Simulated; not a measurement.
Job for the program: R-wB97X-V/def2-TZVPPD on H2O (SMILES O) with ghost functions, monomers drawn apart or pushed together. Files ending in .json are basis or fitting sets from the Basis Set Exchange.

Input:
```yaml
crystal:
  periodic: [false, false, false]
  atoms:
    - {symbol: O, position_ang: [0.09993331, -0.47430462, 2.02595049]}
    - {symbol: H, position_ang: [-0.76511636, -0.57590305, 2.44356428]}
    - {symbol: H, position_ang: [0.64802572, 0.07031679, 2.60561774]}
basis:
  gaussian:
    orbitals: def2-TZVPPD.json
    ghost_atoms:
      - {symbol: Al, position_ang: [-0.02131263, 0.21827211, 0.32568648]}
      - {symbol: H, position_ang: [0.60329896, -0.93480702, -0.56573406]}
      - {symbol: H, position_ang: [-1.60833495, 0.38573284, 0.33738105]}
      - {symbol: H, position_ang: [0.86874100, 1.50996026, 0.61918682]}
hamiltonian:
  xc: {name: wB97X-V}
scf: {lower_state_search: off}
```

Q: Give the final energy of this run.

A: -76.4369 hartree.
